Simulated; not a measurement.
Input file for the program: R-CCSD(T)/aug-cc-pV(D+d)Z on CH3F (SMILES CF) with ghost functions, monomers drawn apart or pushed together. Files ending in .json are basis or fitting sets from the Basis Set Exchange.

Input:
```yaml
crystal:
  periodic: [false, false, false]
  atoms:
    - {symbol: C, position_ang: [-0.57559827, -0.12754551, -0.26769567]}
    - {symbol: F, position_ang: [0.33471154, -1.13373242, 0.06467299]}
    - {symbol: H, position_ang: [-1.44611109, -0.59052219, -0.73301743]}
    - {symbol: H, position_ang: [-0.86134994, 0.39414884, 0.64465849]}
    - {symbol: H, position_ang: [-0.09280936, 0.55699677, -0.96554066]}
basis:
  gaussian:
    orbitals: aug-cc-pV_D+d_Z.json
    ghost_atoms:
      - {symbol: C, position_ang: [0.70177892, -0.55906854, 5.24734911]}
      - {symbol: Cl, position_ang: [-0.45243105, 0.81807658, 5.35989483]}
      - {symbol: H, position_ang: [0.77657809, -0.85053516, 4.20514281]}
      - {symbol: H, position_ang: [1.66131176, -0.22326453, 5.62830428]}
      - {symbol: H, position_ang: [0.31270937, -1.37187887, 5.85278492]}
magnetization: {spin_polarized: false}
correlation: {method: ccsd_t, electrons: outside_noble_gas}
scf: {lower_state_search: off}
```

The head of its log:

```
WARN dft: RAYON_NUM_THREADS=1 ignored (pool sized by the plan → 1); use --threads N
Functional definition: HF
these checks for a lower state are left out or cut short: stability, starts, cluster_reference, orbital_swaps, neighbouring_geometries, increment
integrals: 0.38 GiB planned
1259 factors; integrals over basis functions are off by at most 9.7e-4 eV
mean field: 0.31 GiB planned
mean field evaluation 1: about -3783.0055 eV, gradient 2.1e1 eV
mean field evaluation 2: about -3783.0059 eV, gradient 2.1e1 eV
mean field evaluation 4: about -3783.9285 eV, gradient 2.4e0 eV
mean field evaluation 8: about -3783.9425 eV, gradient 9.2e-2 eV
mean field -3783.94250564 eV, -139.0573222339 hartree, gradient 1.5e-6 eV, S^2 0.000000; 0 other end points of the search recorded, 0 dependent functions left out
2 core orbitals not correlated
reference -3783.94250564 eV, -139.0573222339 hartree; 7, 7 occupied and 146, 146 virtual orbitals, 1259 factors
```

Q: What total energy does the run end on?

A: -139.4468 hartree (reference determinant -139.0573, T1 diagnostic 0.012).
